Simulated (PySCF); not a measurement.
Molecule: SMILES COC(C)(C)C, C5H12O.

Bonds (- single, = double, # triple, : aromatic): C1-O2, O2-C3, C3-C4, C3-C5, C3-C6. C1 carries H7, H8, H9; C4 carries H10, H11, H12; C5 carries H13, H14, H15; C6 carries H16, H17, H18.

Geometry PBE0-D3(BJ)/def2-SVP throughout; GIAO in PySCF 2.14, gas phase, one conformer, non-relativistic; equivalent atoms averaged; functional PBE0.

Question: How do the absolute shieldings σ depend on the basis set? (ppm; last column core-seconds on shared hosts with different chips, so compare them loosely)

Answer: 
| basis set | functions | C3 | C1 | C4/C5/C6 | O2 | H7/H8/H9 | H10/H11/H12/H13/H14/H15/H16/H17/H18 | core-s |
| --- | --- | --- | --- | --- | --- | --- | --- | --- |
| STO-3G | 42 | 174.3 | 190.7 | 211.3 | 361.1 | 31.02 | 31.78 | 4 |
| 6-31G | 78 | 131.0 | 152.9 | 171.7 | 287.2 | 29.20 | 31.28 | 7.7 |
| pcSseg-0 | 78 | 121.8 | 142.1 | 162.7 | 301.9 | 29.46 | 31.54 | 7.1 |
| 6-31G* | 108 | 127.3 | 146.7 | 167.5 | 294.5 | 28.76 | 30.81 | 10 |
| def2-SVP | 144 | 126.7 | 147.5 | 166.6 | 298.1 | 28.31 | 30.28 | 14 |
| cc-pVDZ | 144 | 126.2 | 150.0 | 169.1 | 292.5 | 28.18 | 30.21 | 19 |
| pcSseg-1 | 162 | 113.7 | 135.2 | 156.7 | 279.5 | 28.06 | 30.15 | 15 |
| 6-311+G(2d,p) | 234 | 115.4 | 138.5 | 159.8 | 275.4 | 28.36 | 30.44 | 32 |
| aug-cc-pVDZ | 246 | 124.6 | 149.2 | 168.9 | 286.1 | 28.11 | 30.25 | 51 |
| def2-TZVP | 258 | 114.0 | 137.9 | 159.3 | 278.1 | 28.32 | 30.39 | 38 |
| IGLO-III | 330 | 109.8 | 133.9 | 155.9 | 275.2 | 28.17 | 30.28 | 87 |

Question: Which nucleus moves most, in ppm?

Answer: O2 (ether oxygen): from 275.2 ppm with IGLO-III to 361.1 ppm with STO-3G. The smallest spread is 1.63 ppm, at H10/H11/H12/H13/H14/H15/H16/H17/H18. Proton shifts span only some 12 ppm, so a few tenths of a ppm matter as much there as several ppm in carbon.

Question: Taking the largest basis, IGLO-III (330 functions), as the yardstick, rank the others by their worst heavy-atom deviation.

Answer: def2-TZVP 4.2 ppm (258 functions), pcSseg-1 4.3 ppm (162 functions), 6-311+G(2d,p) 5.5 ppm (234 functions), aug-cc-pVDZ 15.2 ppm (246 functions), cc-pVDZ 17.3 ppm (144 functions), 6-31G* 19.4 ppm (108 functions), 6-31G 21.1 ppm (78 functions), def2-SVP 22.9 ppm (144 functions), pcSseg-0 26.7 ppm (78 functions), STO-3G 85.9 ppm (42 functions).

A small basis that lands close on one nucleus may do so by chance; judge by the trend and by all nuclei.

Hardware used for the timed runs behind this: one thread of Arm Neoverse V1 or Arm Neoverse V2. The machines were shared with other jobs.
